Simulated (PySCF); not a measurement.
**C4H6, SMILES `[CH]1C[CH]C1` (charge 0, multiplicity 3)**

Method: B3LYP-D3(BJ)/def2-TZVP run with PySCF.

* **highest occupied spin orbital**: -5.19 eV
* **dipole moment**: 0.00 D
* **total energy**: -155.9465 Ha
* **cost**: roughly 2.3 core-minutes

Bond lengths (Å): C1–C2 1.508, C1–C4 1.508, C1–H5 1.080, C2–C3 1.508, C2–H6 1.102, C2–H7 1.102, C3–C4 1.508, C3–H8 1.080, C4–H9 1.102, C4–H10 1.102. Angles (°): C2–C1–C4 93.7, C2–C1–H5 133.2, C4–C1–H5 133.2, C1–C2–C3 86.3, C1–C2–H6 116.1, C1–C2–H7 116.0, C3–C2–H6 116.1, C3–C2–H7 116.0, H6–C2–H7 105.9, C2–C3–C4 93.7, C2–C3–H8 133.2, C4–C3–H8 133.2, C1–C4–C3 86.3, C1–C4–H9 116.0, C1–C4–H10 116.1, C3–C4–H9 116.0, C3–C4–H10 116.1, H9–C4–H10 105.9.
Charge 0, spin multiplicity 3.
